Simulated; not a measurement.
# B₂H (quartet): trial inputs and their diagnosis at angle B2–B1–H3 = 180.0°

2 inputs are run for B₂H (quartet) as typed; the log has to tell whether the result can be used and what must change.

Computed with an electronic-structure code, Gaussian basis. Level: the settings change from run to run.

9 further runs of the same task are left out: 1 for a mislabelled method, 6 that didn't finish, 2 set aside as unsound or not needed.

## 1. The system

The geometry derives from a PBE0/def2-TZVP stationary point (not a proven minimum). One angle is set to the value named; bond lengths are kept.

3 atoms, charge 0, spin multiplicity 4.

Atoms are counted from 1 here; the program's logs count them from 0.

Bond lengths: B1–B2 1.520 Å, B1–H3 1.178 Å. Angles: B2–B1–H3 180.0°.

## 2. Try 1

File in.yaml:

```yaml
crystal:
  periodic: [false, false, false]
  atoms:
    - {symbol: B, position_ang: [0.000000, 0.000000, 0.114060]}
    - {symbol: B, position_ang: [0.000000, 0.000000, -1.406367]}
    - {symbol: H, position_ang: [0.000000, 0.000000, 1.292307]}
basis:
  gaussian: {orbitals: 6-31G, point_charges: [{charge: -1.00, position_ang: [3.687, -0.139, 0.423]}]}
magnetization: {spin_polarized: false, initial_magnetization: 3}
correlation: {method: fic_mrcisd_q, electrons: outside_noble_gas, active_space: {window: {electrons: 5, orbitals: 5}, states: [{multiplicity: 4, weights: [-1, 1]}]}}
```

Run with:

```bash
dft run in.yaml --threads 1 --pin off --events-out ev --progress --plain --max-ram 2393MiB
```

What it wrote:

```text
Error: set 0 asks for 2 states and needs as many positive weights; it has [-1.0, 1.0]
```

Run time: 0.03 s. Hardware: 1 thread of Arm Neoverse V1, shared host.

What is wrong: The run was refused. The list of states asked for (weights, spin or count) can't be met. To mend it, mend what the message names.

## 3. Try 2

File in.yaml:

```yaml
crystal:
  periodic: [false, false, false]
  atoms:
    - {symbol: B, position_ang: [0.000000, 0.000000, 0.114060]}
    - {symbol: B, position_ang: [0.000000, 0.000000, -1.406367]}
    - {symbol: H, position_ang: [0.000000, 0.000000, 1.292307]}
basis:
  gaussian: {orbitals: cc-pVDZ, fitting: {mean_field: def2-universal-jkfit}}
magnetization: {spin_polarized: false, initial_magnetization: 3}
correlation: {active_space: {window: {electrons: 5, orbitals: 5}, states: [{multiplicity: 4, weights: [-1, 1]}]}}
```

Launched as before.

What it wrote:

```text
Error: set 0 asks for 2 states and needs as many positive weights; it has [-1.0, 1.0]
```

Run time: 0.03 s. Hardware: 1 thread of Arm Neoverse V1, shared host.

Diagnosis: The run was refused. The list of states asked for (weights, spin or count) can't be met. Fix: mend what the message names.

## 4. How the runs ended

```csv
try,level,ended,cause,time
1,"MRCISD+Q(5,5)/6-31G",refused,"the list of states asked for (weights, spin or count) can't be met",0.03 s
2,"CASSCF(5,5)/cc-pVDZ",refused,"the list of states asked for (weights, spin or count) can't be met",0.03 s
```

2 refused.
